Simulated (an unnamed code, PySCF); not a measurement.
System: sum formula Si2H5F, net charge 0, singlet state. SMILES: F[SiH2][SiH3]
Structure (B3LYP-D3(BJ)/def2-TZVP (unnamed code) minimum search):
```
Si
F 1 1.6136
H 1 1.4817 2 107.62
H 1 1.4817 3 108.93 2 -116.40
Si 1 2.3467 3 111.48 4 -123.43
H 5 1.4821 1 110.61 3 -179.60
H 5 1.4821 6 109.25 1 -121.98
H 5 1.4841 6 108.99 7 -119.00
```


Quantity: enthalpy of formation at 298 K (from the atomisation energy, B3LYP-D3(BJ)/def2-TZVP harmonic zero-point and thermal terms from PySCF, and the atoms' enthalpies of formation in the G2/97 table, which holds older values for B and Si; no spin-orbit terms, and no core term in the frozen-core levels), in kcal/mol. Cores are frozen in the correlated levels unless marked. UHF or UKS for open shells. Spin-orbit coupling is left out. Non-relativistic. The coupled-cluster limit lacks core correlation, which all-electron functionals hold. CBS(X,Y): correlation extrapolated as X^-3; Hartree-Fock from the larger set (for Q and 5 zeta extrapolated as (X+1)exp(-9√X)).

```
level                                        program  enthalpy of formation at 298 K (kcal/mol)  minus last row
------------------------------------  --------------  -----------------------------------------  --------------
PBE0/def2-TZVP                               unnamed                                      -61.4            16.6
BHLYP/def2-TZVPD                             unnamed                                      -62.2            15.8
B2PLYP-D3(BJ)/def2-TZVPD             unnamed + dftd3                                      -68.1             9.9
PBE-QIDH/def2-TZVPD                          unnamed                                      -62.7            15.3
MP2/6-31G                                    unnamed                                       68.2           146.2
SCS-MP2/aug-cc-pV(Q+d)Z                      unnamed                                      -79.7            -1.7
CCSD/6-31G*                                  unnamed                                       -5.0            73.0
CCSD/cc-pV(T+d)Z                             unnamed                                      -55.9            22.1
CCSD(T)/cc-pV(Q+d)Z                          unnamed                                      -72.3             5.7
CCSD(T)/CBS(cc-pV(Q+d)Z,cc-pV(5+d)Z)         unnamed                                      -78.0             0.0
```
